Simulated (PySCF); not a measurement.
Match the calculated data to a structure.

All candidates are C5H8O.

- Polarisability: 60.4 au [PBE0/def2-SVPD]
- UV, first state: lowest singlet excitation: 4.28 eV (290 nm, f = 0.000) [TDDFT PBE0/def2-SVPD]
- Rotational structure: rotational constants A, B, C: 10.043, 1.928, 1.806 GHz [GFN2-xTB]
- Dipole: 3.07 D [PBE0/def2-SVPD]
- UV, strongest line: among the 8 lowest singlet transitions: S5 at 7.41 eV (167 nm, f = 0.041) [TDDFT PBE0/def2-SVPD]
- Triplet: lowest triplet excitation (Tamm–Dancoff): 3.64 eV [TDA PBE0/def2-SVPD]

Gas-phase values; electronic properties from PySCF, density fitting. Levels stand in brackets. Isolated species at its GFN2-xTB geometry (one conformer only).

Problem. Which candidate is it?
A. `O=CCC1CC1`
B. `OC[C@@H]1[C@H]2C[C@@H]12`
C. `C=CCOC=C`

Solution. A. It is `O=CCC1CC1`. Numbering: `[O:1]=[CH:2][CH2:3][CH:4]1[CH2:5][CH2:6]1`. Its formula, C5H8O, gives 2 degrees of unsaturation: 1 ring and 1 π bond in the structure found. S1 is mainly HOMO→LUMO (weight 0.97); the largest Löwdin shares of the orbital it empties are 0.54 on the aldehyde oxygen, 0.15 on the aldehyde carbon, 0.11 on the sp3 carbon next to a carbonyl and 0.08 on the formyl hydrogen, of the orbital it fills 0.42 on the aldehyde carbon, 0.35 on the aldehyde oxygen, 0.08 on the sp3 carbon next to a carbonyl and 0.06 on the formyl hydrogen. The optimised geometry has point group C1 and is an asymmetric top.

The others, at the same levels:
- `C=CCOC=C` fails: its computed lowest singlet excitation is 5.88 eV (211 nm, f = 0.002) (against 4.28 eV), lowest triplet excitation (Tamm–Dancoff) is 4.44 eV (against 3.64 eV) and static isotropic polarisability is 67.0 au (against 60.4 au).
- `OC[C@@H]1[C@H]2C[C@@H]12` fails: its computed lowest singlet excitation is 6.91 eV (179 nm, f = 0.005) (against 4.28 eV), lowest triplet excitation (Tamm–Dancoff) is 6.71 eV (against 3.64 eV) and rotational constant A is 11.648 GHz (against 10.043 GHz).

Each candidate is one conformer, not necessarily the lowest. Dipoles, sizes and rotational constants follow the conformer. The torsions of the flexible species, by atom-mapped SMILES:
- `[O:1]=[CH:2][CH2:3][CH:4]1[CH2:5][CH2:6]1`: O1–C2–C3–C4 -133°, C2–C3–C4–C5 149°
- `[CH2:1]=[CH:2][CH2:3][O:4][CH:5]=[CH2:6]`: C1–C2–C3–O4 -137°, C2–C3–O4–C5 -179°, C3–O4–C5–C6 0°
- `[OH:1][CH2:2][C@@H:3]1[C@H:4]2[CH2:5][C@@H:6]12`: O1–C2–C3–C4 158°, H–O1–C2–C3 -55°

Timing: 3 timed runs behind this (TDDFT PBE0/def2-SVPD; inputs of 14 atoms) took 19 to 72 s of wall time each, on one thread of various Arm Neoverse and Intel Xeon processors. The hosts were shared with other jobs, which can slow a run.
